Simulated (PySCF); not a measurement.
# 4-aminopyrazole: runs on many settings, part 2 of 2

PySCF 2.14.0. Atoms count from 0. Earlier steps stand in the parts before.

## 5. Nuclear shieldings: OLYP/IGLO-II

What the job is given:

```
{"job": {"kind": "nmr", "xc": "OLYP", "basis": "IGLO-II", "pop": true, "scf": {"guess": "huckel", "aux": "def2-qzvpp-jkfit"}}, "charge": 0, "multiplicity": 1}
N     -1.824248    -0.341847     0.162234
C     -0.473016    -0.032154     0.055478
C      0.115799     1.247130     0.117979
N      1.431880     1.167932     0.069882
N      1.714294    -0.123022    -0.023362
C      0.599630    -0.896358    -0.036689
H     -2.073071    -1.228737    -0.251292
H     -2.430624     0.404345    -0.145153
H     -0.372064     2.197890     0.194452
H      2.672528    -0.428680    -0.065873
H      0.644316    -1.963829    -0.103618
```

Method: GIAO OLYP/IGLO-II NMR shielding, non-relativistic, gas phase.

Output:

```text
final grid: 93464 points
cycle   1  E = -275.7177600107  dE =  3.503e+00  |g| = 4.290e+00  |ddm| = 3.915e+00
cycle   2  E = -239.6766413939  dE =  3.604e+01  |g| = 9.836e+00  |ddm| = 5.095e+01
cycle   3  E = -277.6773624980  dE = -3.800e+01  |g| = 3.409e+00  |ddm| = 5.109e+01
cycle   4  E = -272.0503375964  dE =  5.627e+00  |g| = 4.648e+00  |ddm| = 1.024e+01
cycle   5  E = -281.4452827988  dE = -9.395e+00  |g| = 6.133e-01  |ddm| = 6.398e+00
cycle   6  E = -281.3537391849  dE =  9.154e-02  |g| = 9.019e-01  |ddm| = 8.898e-01
cycle   7  E = -281.5313645166  dE = -1.776e-01  |g| = 1.099e-01  |ddm| = 6.191e-01
cycle   8  E = -281.5307409623  dE =  6.236e-04  |g| = 1.251e-01  |ddm| = 2.062e-01
cycle   9  E = -281.5349085391  dE = -4.168e-03  |g| = 2.315e-02  |ddm| = 1.152e-01
cycle  10  E = -281.5349883304  dE = -7.979e-05  |g| = 1.338e-02  |ddm| = 2.464e-02
cycle  11  E = -281.5350273774  dE = -3.905e-05  |g| = 4.482e-03  |ddm| = 1.133e-02
cycle  12  E = -281.5350317357  dE = -4.358e-06  |g| = 7.062e-04  |ddm| = 3.214e-03
cycle  13  E = -281.5350318253  dE = -8.951e-08  |g| = 2.978e-04  |ddm| = 7.050e-04
cycle  14  E = -281.5350318459  dE = -2.064e-08  |g| = 2.940e-05  |ddm| = 2.915e-04
cycle  15  E = -281.5350318461  dE = -2.074e-10  |g| = 1.077e-05  |ddm| = 3.739e-05
converged SCF energy = -281.5350318461

GIAO shielding tensors (ppm)
atom      isotropic    diamagn.    paramagn.     s11        s22        s33       span
  0 N      215.636     311.838     -96.202    192.603    196.351    257.955     65.352
  1 C       54.754     258.297    -203.543      2.369     32.017    129.877    127.508
  2 C       64.285     253.284    -188.999     -7.022     71.836    128.042    135.064
  3 N      -51.808     322.311    -374.119   -272.449    -62.309    179.334    451.783
  4 N       65.435     322.366    -256.931    -36.027    105.653    126.680    162.707
  5 C       80.937     255.555    -174.618     24.374     80.257    138.179    113.805
  6 H       29.430      30.976      -1.546     22.091     28.812     37.387     15.296
  7 H       29.466      30.881      -1.415     22.632     28.638     37.128     14.496
  8 H       25.315      31.680      -6.364     23.495     24.853     27.597      4.102
  9 H       23.684      31.530      -7.846     18.619     24.329     28.104      9.485
 10 H       25.636      32.619      -6.983     23.921     25.687     27.301      3.381
```

Wall time 14 s (1 thread of Intel Xeon 6975P-C, shared host); peak memory 0.65 GiB.

The references, computed at this level on geometries of the same kind, shield at (ppm): 1H TMS 32.14, 13C TMS 186.1, 15N NH3 267.2. Their shielding less the atom's gives the shift. The references are single molecules in the gas phase, so shifts against H2O, NH3, PH3, H3PO4 or CFCl3 are not on the usual liquid scales and can be off by tens of ppm. Atoms listed in one row are averaged.

```csv
atoms,environment,σ (ppm),δ (ppm)
C1,aromatic carbon bearing nitrogen,54.8,131.3
C2,aromatic CH next to a ring nitrogen,64.3,121.8
C5,aromatic CH next to a ring nitrogen,80.9,105.1
H9,hydrogen on a pyrrole-type ring nitrogen,23.68,8.46
H8,hydrogen on an aromatic CH next to a ring nitrogen,25.32,6.83
H10,hydrogen on an aromatic CH next to a ring nitrogen,25.64,6.51
"H6, H7",hydrogen on an aniline-type nitrogen,29.45,2.69
N3,pyridine-type nitrogen of an azole,-51.8,319.1
N4,pyrrole-type ring nitrogen,65.4,201.8
N0,aniline-type nitrogen,215.6,51.6
```

Charges from the same density, by scheme (e):

```csv
atoms,Mulliken,IAO,Hirshfeld,ESP fit
N0,-0.40,-0.52,-0.20,-0.74
C1,0.00,0.03,0.00,0.22
C2,0.00,-0.13,-0.06,0.06
N3,-0.15,-0.24,-0.16,-0.50
N4,-0.17,-0.11,-0.02,0.13
C5,0.06,-0.18,-0.06,-0.41
```

Mayer bond orders: N0–C1 1.02, C1–C2 1.30, C2–N3 1.59, N3–N4 1.17, N4–C5 1.15, C5–C1 1.45.

Ring of atoms C1, C2, N3, N4, C5: NICS(0) -14.4, NICS(1) -10.3, NICS(1)zz -27.9 ppm (means of both faces).

## 6. Indirect couplings: KT3/def2-TZVPP

Settings changed since step 5:

```diff
@@ -1,2 +1,2 @@
-{"job": {"kind": "nmr", "xc": "OLYP", "basis": "IGLO-II", "pop": true, "scf": {"guess": "huckel", "aux": "def2-qzvpp-jkfit"}}, "charge": 0, "multiplicity": 1}
+{"job": {"kind": "j", "xc": "KT3", "basis": "def2-TZVPP", "scf": {"conv": 1e-06}}, "charge": 0, "multiplicity": 1}
 N     -1.824248    -0.341847     0.162234
```

Method: KT3/def2-TZVPP indirect spin-spin coupling, non-relativistic, gas phase.

Output:

```text
final grid: 93464 points
cycle   1  E = -285.9580504343  dE =  1.036e+00  |g| = 5.375e-01  |ddm| = 2.803e+00
cycle   2  E = -285.8279261609  dE =  1.301e-01  |g| = 8.978e-01  |ddm| = 2.163e+00
cycle   3  E = -286.0182210977  dE = -1.903e-01  |g| = 2.350e-01  |ddm| = 1.606e+00
cycle   4  E = -286.0316460807  dE = -1.342e-02  |g| = 5.616e-02  |ddm| = 2.159e-01
cycle   5  E = -286.0323480357  dE = -7.020e-04  |g| = 1.652e-02  |ddm| = 6.360e-02
cycle   6  E = -286.0323998329  dE = -5.180e-05  |g| = 8.070e-03  |ddm| = 2.198e-02
cycle   7  E = -286.0324136952  dE = -1.386e-05  |g| = 2.698e-03  |ddm| = 7.933e-03
cycle   8  E = -286.0324153521  dE = -1.657e-06  |g| = 5.918e-04  |ddm| = 2.695e-03
cycle   9  E = -286.0324154307  dE = -7.852e-08  |g| = 1.193e-04  |ddm| = 6.197e-04
converged SCF energy = -286.0324154307

Indirect spin-spin couplings (Hz)
  i      j    bonds     total        FC       PSO       DSO        SD
  0 N    1 C    1     -7.438    -8.350     1.089    -0.102    -0.075
  0 N    2 C    2     -2.554    -2.623     0.210     0.010    -0.151
  0 N    3 N    3     -0.611    -0.479    -0.064    -0.018    -0.051
  0 N    4 N    3      1.210     1.249    -0.068    -0.016     0.045
  0 N    5 C    2     -4.828    -4.650     0.166     0.013    -0.358
  0 N    6 H    1    -75.167   -71.817    -2.744    -0.274    -0.332
  0 N    7 H    1    -76.490   -73.177    -2.704    -0.275    -0.335
  0 N    8 H    3      0.165     0.082    -0.005     0.050     0.037
  0 N   10 H    3      0.419     0.325    -0.003     0.064     0.034
  1 C    2 C    1     52.426    56.743    -4.634     0.318         -
  1 C    3 N    2      3.303     2.789     0.281     0.006     0.227
  1 C    4 N    2    -10.699   -10.119    -0.149    -0.012    -0.420
  1 C    5 C    1     79.870    84.819    -5.260     0.310         -
  1 C    6 H    2     -2.777    -2.407    -0.011    -0.359         -
  1 C    7 H    2     -2.001    -1.635    -0.021    -0.345         -
  1 C    8 H    2     10.403    11.231    -0.514    -0.314         -
  1 C    9 H    3      6.721     6.899     0.565    -0.743         -
  1 C   10 H    2      7.909     8.878    -0.583    -0.386         -
  2 C    3 N    1      6.777     2.620     4.926    -0.097    -0.673
  2 C    4 N    2      0.163     0.822     0.137     0.005    -0.800
  2 C    5 C    2     11.108    11.415    -0.319     0.013         -
  2 C    6 H    3      8.419     8.640     0.330    -0.550         -
  2 C    7 H    3      2.763     3.005    -0.319     0.077         -
  2 C    8 H    1    195.212   193.768     0.404     1.040         -
  2 C    9 H    3     11.837    12.197     0.528    -0.888         -
  2 C   10 H    3      7.592     7.956     0.257    -0.622         -
  3 N    4 N    1    -17.055   -14.615    -2.496     0.044     0.011
  3 N    5 C    2      1.972     1.736     1.268     0.025    -1.057
  3 N    6 H    4      0.403     0.260    -0.084     0.191     0.037
  3 N    8 H    2    -16.995   -17.967     0.800     0.155     0.017
  3 N    9 H    2    -11.985   -12.867     0.575     0.262     0.046
  3 N   10 H    3      0.915     0.549     0.156     0.289    -0.079
  4 N    5 C    1    -10.951   -13.645     2.826    -0.116    -0.016
  4 N    6 H    4      0.299     0.204    -0.050     0.141     0.004
  4 N    8 H    3    -11.370   -11.415    -0.145     0.282    -0.091
  4 N    9 H    1   -113.603  -111.104    -1.747    -0.434    -0.318
  4 N   10 H    2     -5.867    -6.318     0.315     0.139    -0.002
  5 C    6 H    3      2.511     2.768    -0.299     0.042         -
  5 C    7 H    3      9.799     9.992     0.376    -0.569         -
  5 C    8 H    3      3.477     3.834     0.270    -0.626         -
  5 C    9 H    2     12.823    13.719    -0.167    -0.729         -
  5 C   10 H    1    188.175   186.538     0.617     1.021         -
  6 H    7 H    2     -5.447    -5.842     5.549    -5.154         -
  6 H    8 H    4     -1.149    -0.745     1.689    -2.093         -
  6 H    9 H    5     -0.296     0.024     1.247    -1.567         -
  7 H    8 H    4      0.179    -0.007    -0.690     0.876         -
  7 H    9 H    5      0.298     0.683     1.556    -1.941         -
  7 H   10 H    4     -1.178    -0.754     1.697    -2.120         -
  8 H    9 H    4      2.030     2.591     2.279    -2.840         -
  8 H   10 H    4      0.297     0.901     1.814    -2.419         -
  9 H   10 H    3      0.351     0.580     0.955    -1.184         -
```

Run time: 21 s. Hardware: 1 thread of Intel Xeon 6975P-C, shared host; peak memory 0.75 GiB.

The basis is not made for couplings: without tight functions at the nuclei these values are rough.

A choice of the couplings up to four bonds, sorted by the number of bonds, with means over like pairs; isotopes 13C, 1H, 15N:

```csv
pair,bonds,J (Hz),Fermi contact (Hz),dihedral (°)
C2–H8,1,195.2,193.8,–
C5–H10,1,188.2,186.5,–
N4–H9,1,-113.6,-111.1,–
C1–C5,1,79.9,84.8,–
N0–H6,1,-75.8,-72.5,–
C1–C2,1,52.4,56.7,–
N3–N4,1,-17.1,-14.6,–
N4–C5,1,-11.0,-13.6,–
N0–C1,1,-7.4,-8.3,–
N3–H8,2,-17.0,-18.0,–
C5–H9,2,12.8,13.7,–
N3–H9,2,-12.0,-12.9,–
C2–C5,2,11.1,11.4,–
C1–N4,2,-10.7,-10.1,–
C1–H8,2,10.4,11.2,–
C1–H10,2,7.9,8.9,–
N4–H10,2,-5.9,-6.3,–
H6–H7,2,-5.4,-5.8,–
C2–H9,3,11.8,12.2,-179
N4–H8,3,-11.4,-11.4,-180
C2–H10,3,7.6,8.0,180
C1–H9,3,6.7,6.9,179
C5–H6,3,6.2,6.4,–
C2–H6,3,5.6,5.8,–
C5–H8,3,3.5,3.8,180
N0–N4,3,1.2,1.2,-176
H8–H9,4,2.0,2.6,–
```

Means hide unlike values in this fixed geometry: C5–H6 from 2.5 to 9.8 Hz; C2–H6 from 2.8 to 8.4 Hz. They hold only if the pairs exchange fast.

The spin-dipole term was solved for some atoms only; pairs without it lack that part.

Quadrupole couplings from the field gradients of the same density:

```csv
atom,isotope,eQq/h (MHz),η
N0,14N,-5.246,0.11
N3,14N,-4.578,0.65
N4,14N,-3.590,0.34
```

Joined with the shifts from before (OLYP/IGLO-II, unscaled), the couplings predict the line list below for 400 MHz.

1H NMR δ 8.46 (br s, 1H), 6.83 (s, 1H), 6.51 (s, 1H), 2.69 (br s, 2H).

## 7. Summary of results

This closing draws on all 2 parts.

```
                                                             quantity                                            value
                                 lowest singlet (BHandHLYP/def2-SVPD)                      5.50 eV (225 nm), f = 0.002
                             brightest single state of those computed                      state 2, 5.88 eV, f = 0.090
                                                       lowest triplet                                          4.12 eV
                                13C shifts against TMS (OLYP/IGLO-II)                          131.3, 121.8, 105.1 ppm
1H shifts against TMS (OLYP/IGLO-II, means over atoms taken as alike)                       8.46, 6.83, 6.51, 2.69 ppm
                                15N shifts against NH3 (OLYP/IGLO-II)                           319.1, 201.8, 51.6 ppm
                       largest coupling of the table (KT3/def2-TZVPP)                          1J(C,H) C2–H8, 195.2 Hz
                                        property runs in this session  5, of which 1 failed and 1 gave unsound results
```

Single values in the summary come from the first sound run of each kind (BHandHLYP/def2-SVPD; OLYP/IGLO-II; KT3/def2-TZVPP), which need not be the best level. The lowest singlet, at 5.50 eV, is HOMO→LUMO 0.91 and is weak; of the 6 states computed, the strongest absorption comes from state 2 at 5.88 eV. The lowest triplet lies 1.38 eV below the lowest singlet (triplets in Tamm-Dancoff, singlets in full TDDFT). At OLYP/IGLO-II: Shielding is most anisotropic at N3 (span 452 ppm, paramagnetic term -374 ppm). NICS(1)zz of -28 ppm above the planar ring from C1 marks a diatropic (aromatic) ring current. In the run at KT3/def2-TZVPP, the largest coupling of the table is C2–H8, 195.2 Hz, of which the Fermi-contact term gives 193.8 Hz. Couplings from bases without tight functions are rough.
